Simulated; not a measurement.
Input (LC-wPBE/def2-TZVPD):

Input:
```yaml
crystal:
  periodic: [false, false, false]
  atoms:
    - {symbol: O, position_ang: [0.02020823, 1.01983024, 0.03651820]}
    - {symbol: H, position_ang: [-0.91858206, 1.34752059, 0.03195986]}
    - {symbol: Cl, position_ang: [0.04452448, -0.55918603, -0.01906502]}
basis:
  gaussian:
    orbitals: def2-TZVPD
hamiltonian:
  xc: {name: LC-wPBE}
total_charge: 1
magnetization: {spin_polarized: true, initial_magnetization: 1}
output: {forces: true}
```

End of the output:

```
Functional definition: LC-wPBE
integrals: 0.02 GiB planned
515 factors; their error is unknown
integrals: 0.06 GiB planned
187 factors; integrals over basis functions are off by at most 6.7e-5 eV
mean field: 0.28 GiB planned
mean field evaluation 1: about -14562.9429 eV, gradient 4.8e1 eV
mean field evaluation 2: about -14555.4210 eV, gradient 6.5e1 eV
mean field evaluation 4: about -14569.8832 eV, gradient 1.3e0 eV
mean field evaluation 8: about -14569.8943 eV, gradient 1.2e-1 eV
mean field evaluation 16: about -14569.8861 eV, gradient 8.8e-4 eV
mean field -14569.88611028 eV, -535.4334387294 hartree, gradient 1.1e-5 eV, S^2 0.755863; 1 other end points of the search recorded, 0 dependent functions left out
the calculation of the forces begins
reference -14569.88611029 eV, -535.4334387295 hartree; 13, 12 occupied and 82, 83 virtual orbitals, 515 factors
Total energy: -14569.88611029 eV, -535.4334387295 hartree
Atom 0 at     0.020208     1.019830     0.036518 Å, force    -0.063023    -1.225325    -0.044544 eV/Å
Atom 1 at    -0.918582     1.347521     0.031960 Å, force     0.113371    -0.090183    -0.001245 eV/Å
Atom 2 at     0.044524    -0.559186    -0.019065 Å, force    -0.050348     1.315508     0.045789 eV/Å
Dipole moment:    -0.362769     0.105696    -0.002504 e Å
```
